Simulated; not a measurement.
Start from `CC(=N)O` and change one atom or group to get `N=C(O)Cl`.

PBE0-D4/def2-TZVP geometries, multiplicity 1. Each molecule was computed in one conformer, which needn't be the lowest.

```tsv
property	`CC(=N)O`
size of the dipole moment (ωB97M-V/def2-TZVPP) / D	1.59
HOMO–LUMO gap (PBE/def2-TZVPP) / eV	5.98
HOMO energy (ωB97M-V/def2-TZVPP) / eV	-10.24
ideal-gas entropy at 298 K and 1 bar (rigid rotor, harmonic PBE0-D4/def2-TZVP) / J/(mol·K)	285
HOMO–LUMO gap (B3LYP/def2-TZVPP) / eV	8.11
size of the dipole moment (PBE/def2-TZVPP) / D	1.48
```

What does the change do to each property? (Estimate.)

Computed: 
```json
{"property": "size of the dipole moment (ωB97M-V/def2-TZVPP) / D", "`N=C(O)Cl`": "0.39", "shift": "-1.20"}
{"property": "HOMO–LUMO gap (PBE/def2-TZVPP) / eV", "`N=C(O)Cl`": "6.08", "shift": "0.10"}
{"property": "HOMO energy (ωB97M-V/def2-TZVPP) / eV", "`N=C(O)Cl`": "-10.76", "shift": "-0.52"}
{"property": "ideal-gas entropy at 298 K and 1 bar (rigid rotor, harmonic PBE0-D4/def2-TZVP) / J/(mol·K)", "`N=C(O)Cl`": "281", "shift": "-4"}
{"property": "HOMO–LUMO gap (B3LYP/def2-TZVPP) / eV", "`N=C(O)Cl`": "8.10", "shift": "-0.01"}
{"property": "size of the dipole moment (PBE/def2-TZVPP) / D", "`N=C(O)Cl`": "0.49", "shift": "-0.99"}
```

The zero-point energy changes by -97.7 kJ/mol with -9 modes. Dipoles are sizes alone; their direction can turn.

B3LYP here is the variant with VWN-RPA as its local correlation; programs differ in this.

Positive LUMOs are unbound, so they and the gaps depend on the basis.

Wall times of runs on species here (6 to 9 atoms): PBE0-D4/def2-TZVPP single point (2 runs), 2 to 2.6 s each; B97M-V/def2-TZVPP single point (2 runs), 6 to 9 s each; wB97M-V/def2-TZVPP single point (2 runs), 7.5 to 9.5 s each; PBE0-D4/def2-TZVP relaxation (2 runs), 20 to 25 s each; PBE0-D4/def2-TZVP vibrational analysis (2 runs), 58 to 94 s each. They ran on 2 threads of Arm Neoverse V1. The hosts were shared, so the times are rough. The program was a development build.
